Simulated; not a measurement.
We consider 1T (CdI2-type) ZrTe2, described by PBE (plane waves, PAW).

Numerical settings: plane-wave cutoff 520 eV, 18×18×8 k mesh (along the axes of the cell as run), Fermi–Dirac smearing 0.05 eV, scalar-relativistic PAW data made under PBE.

Computed at the level's own relaxed cell.

Q: Estimate the volume per atom, bulk modulus B0, lattice constant a and c axis length that the calculation returns.

A: 
* **volume per atom**: 32.12 Å³/atom
* **bulk modulus B0**: 8.84 GPa
* **lattice constant a**: 3.972 Å
* **c axis length**: 7.051 Å

The run finds no gap.

Note: the cell comes from a level without a dispersion term, which matters for the spacing of layers, chains or molecules; the relaxation could not lower the start's symmetry, so the cell can be a saddle point above a distorted one; the bulk modulus comes from volumes at which shape and atoms were relaxed; the cell has widely spaced layers and the level no dispersion term, so their spacing and the moduli can rest on weak binding.

Spin–orbit coupling is not included; it can open a gap where bands touch, and shift volumes and moduli.

Computing time: roughly 30 core-minutes.
